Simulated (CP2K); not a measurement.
# C2H2OS (SMILES SC1=CO1): MNDO

Aim: the energy change on altering one bond length of C2H2OS at MNDO, from 2 runs. 

Program for the calculation: CP2K 2026.2.

3 further runs of the same task are left out: 2 that didn't finish, 1 set aside as unsound or not needed.

### 1 Starting point

C2H2OS has 6 atoms, charge 0, and is taken as a singlet. SMILES: `SC1=CO1`. The shape is that of a GFN2-xTB optimisation. This is one conformer, not always the lowest.

Bond lengths: S1–C2 1.697 Å, C2–C3 1.301 Å, C2–O4 1.363 Å, S1–H5 1.335 Å, C3–H6 1.057 Å. Angles: S1–C2–C3 152.6°, S1–C2–O4 132.2°, C3–C2–O4 72.4°, C2–S1–H5 94.5°, C2–C3–H6 146.7°. A long bond or contact: C3–O4 1.575 Å.

### 2 The energy at MNDO

Input file molecule.xyz:

```xyz
6

S     -1.064230     0.879460    -1.151910
C     -0.155720    -0.031830    -0.046100
C      0.265560    -1.156360     0.453170
O      1.017340     0.219270     0.601240
H     -0.256990     1.942150    -1.101420
H      0.194050    -1.852680     1.245020
```

Input file mol.inp:

```
&FORCE_EVAL
    METHOD QS
    &DFT
        CHARGE 0
        MULTIPLICITY 1
        # Quickstep
        &QS
            METHOD MNDO
            EPS_DEFAULT 1.0E-10
            &SE
                &COULOMB
                    CUTOFF [angstrom] 50
                    RC_RANGE [angstrom] 0
                &END COULOMB
                &EXCHANGE
                    CUTOFF [angstrom] 50
                    RC_RANGE [angstrom] 0
                &END EXCHANGE
            &END SE
        &END QS
        &POISSON
            PERIODIC NONE
            POISSON_SOLVER ANALYTIC
        &END POISSON
        # self-consistent field
        &SCF
            SCF_GUESS ATOMIC
            EPS_SCF 1.0E-07
            MAX_SCF 40
            &OT ON
                MINIMIZER DIIS
                PRECONDITIONER FULL_ALL
            &END OT
            &OUTER_SCF
                EPS_SCF 1.0E-07
                MAX_SCF 5
            &END OUTER_SCF
        &END SCF
        # extra output
        &PRINT
            &MOMENTS
                PERIODIC F
                REFERENCE COM
                MAX_MOMENT 1
            &END MOMENTS
            &MO_CUBES
                NLUMO 3
                NHOMO -1
                WRITE_CUBE F
            &END MO_CUBES
            &HIRSHFELD OFF
            &END HIRSHFELD
        &END PRINT
    &END DFT
    &SUBSYS
        # vacuum box
        &CELL
            ABC [angstrom] 10.1 11.8 10.4
            PERIODIC NONE
        &END CELL
        &TOPOLOGY
            COORD_FILE_NAME molecule.xyz
            COORD_FILE_FORMAT XYZ
            &CENTER_COORDINATES
            &END CENTER_COORDINATES
        &END TOPOLOGY
    &END SUBSYS
&END FORCE_EVAL
&GLOBAL
    PROJECT_NAME mol
    RUN_TYPE ENERGY
    PRINT_LEVEL MEDIUM
&END GLOBAL
```

On the command line:

```
$ OMP_NUM_THREADS=1 cp2k.psmp -i mol.inp -o mol.out
```

Standard output, cut to the lines that bear on the results:

```text
CP2K| version string:                                       CP2K version 2026.2
[...]
 GLOBAL| Method name                                                        CP2K
[...]
 GLOBAL| Run type                                                         ENERGY
[...]
                             - Atoms:                                          6
[...]
                             - Spherical basis functions:                     18
[...]
 Number of electrons:                                                         22
[...]
     1 OT DIIS     0.15E+00    0.0     0.58595214       -25.9954648975 -2.60E+01
[...]
     9 OT DIIS     0.15E+00    0.0     0.00000007       -30.5208510423 -4.23E-12
  *** SCF run converged in     9 steps ***
  Core-core repulsion energy [eV]:                           1240.07179617773750
  Core Hamiltonian energy [eV]:                             -1343.05041714039726
  Two-electron integral energy [eV]:                        -1455.07194475849701
  Electronic energy [eV]:                                   -2070.58638951964576
  Total energy [eV]:                                         -830.51459334190815
  Atomic reference energy [eV]:                               833.49645390595015
  Heat of formation [kcal/mol]:                                68.76334361324840
[...]
 SE_DIPOLE| Moment [Debye]          1.36231325       0.16486502       0.23350240
 SE_DIPOLE| Derivative [a.u.]       0.00000000       0.00000000       0.00000000
 *** WARNING in qs_scf_post_se.F:140 :: Printing of MO cube files not ***
 *** implemented for Semi-Empirical method.                           ***
 ENERGY| Total FORCE_EVAL ( QS ) energy [hartree]            -30.520851042340666
[...]
```

Run time: 0.48 s. Hardware: 1 thread of Arm Neoverse V2, shared host.

### 3 The distorted shape

Input file molecule.xyz:

```xyz
6

S     -1.225696     0.666899    -1.162009
C     -0.317186    -0.244391    -0.056199
C      0.104094    -1.368921     0.443071
O      0.855874     0.006709     0.591141
H     -0.256990     1.942150    -1.101420
H      0.032584    -2.065241     1.234921
```

Input file gas.inp:

```
&GLOBAL
 PROJECT gas
 RUN_TYPE ENERGY
 PRINT_LEVEL MEDIUM
&END GLOBAL
&FORCE_EVAL
 METHOD QUICKSTEP
 &DFT
  &QS
   METHOD MNDO
   EPS_DEFAULT 1.0E-10
   &SE
    &COULOMB
     CUTOFF [angstrom] 50
     RC_RANGE [angstrom] 0
    &END COULOMB
    &EXCHANGE
     CUTOFF [angstrom] 50
     RC_RANGE [angstrom] 0
    &END EXCHANGE
   &END SE
  &END QS
  &POISSON
   PERIODIC NONE
   POISSON_SOLVER ANALYTIC
  &END POISSON
  &SCF
   SCF_GUESS ATOMIC
   EPS_SCF 1.0E-07
   MAX_SCF 40
   &OT
    MINIMIZER DIIS
    PRECONDITIONER FULL_ALL
   &END OT
   &OUTER_SCF
    EPS_SCF 1.0E-07
    MAX_SCF 5
   &END OUTER_SCF
  &END SCF
  &PRINT
   &MOMENTS
    PERIODIC F
    REFERENCE COM
    MAX_MOMENT 1
   &END MOMENTS
   &MO_CUBES
    NLUMO 3
    NHOMO -1
    WRITE_CUBE F
   &END MO_CUBES
   &HIRSHFELD OFF
   &END HIRSHFELD
  &END PRINT
 &END DFT
 &SUBSYS
  &CELL
   ABC 10.1 12 10.4
   PERIODIC NONE
  &END CELL
  &TOPOLOGY
   COORD_FILE_NAME molecule.xyz
   COORD_FILE_FORMAT XYZ
   &CENTER_COORDINATES
   &END CENTER_COORDINATES
  &END TOPOLOGY
 &END SUBSYS
&END FORCE_EVAL
```

On the command line:

```
$ OMP_NUM_THREADS=1 cp2k.psmp -i gas.inp -o gas.out
```

Standard output, cut to the lines that bear on the results:

```text
CP2K| version string:                                       CP2K version 2026.2
[...]
 GLOBAL| Method name                                                        CP2K
[...]
 GLOBAL| Run type                                                         ENERGY
[...]
                             - Atoms:                                          6
[...]
                             - Spherical basis functions:                     18
[...]
 Number of electrons:                                                         22
[...]
     1 OT DIIS     0.15E+00    0.0     0.58321694       -26.0231943514 -2.60E+01
[...]
     9 OT DIIS     0.15E+00    0.0     0.00000008       -30.4872331437 -4.94E-12
  *** SCF run converged in     9 steps ***
  Core-core repulsion energy [eV]:                           1229.98094383074886
  Core Hamiltonian energy [eV]:                             -1343.42269411169013
  Two-electron integral energy [eV]:                        -1432.31610703133060
  Electronic energy [eV]:                                   -2059.58074762735578
  Total energy [eV]:                                         -829.59980379660647
  Atomic reference energy [eV]:                               833.49645390595015
  Heat of formation [kcal/mol]:                                89.85889335019745
[...]
 SE_DIPOLE| Moment [Debye]          1.31662320       0.02613364       0.25320993
 SE_DIPOLE| Derivative [a.u.]       0.00000000       0.00000000       0.00000000
 *** WARNING in qs_scf_post_se.F:140 :: Printing of MO cube files not ***
 *** implemented for Semi-Empirical method.                           ***
 ENERGY| Total FORCE_EVAL ( QS ) energy [hartree]            -30.487233143665463
[...]
```

Run time: 0.48 s. Hardware: 1 thread of Arm Neoverse V2, shared host.

### 4 Results

At MNDO:

```
                                                         quantity          value
                                        first shape: total energy   -30.52085 Eh
                                       first shape: dipole moment         1.39 D
                                   first shape: heat of formation  68.8 kcal/mol
                                    distorted shape: total energy   -30.48723 Eh
                                   distorted shape: dipole moment         1.34 D
                               distorted shape: heat of formation  89.9 kcal/mol
energy change with the S1–H5 bond stretched from 1.335 to 1.603 Å       0.915 eV
```

What this shows: With the S1–H5 bond stretched from 1.335 to 1.603 Å the energy rises by 0.91 eV (88.3 kJ/mol). The first shape isn't relaxed at this level, so the change isn't measured from a minimum.
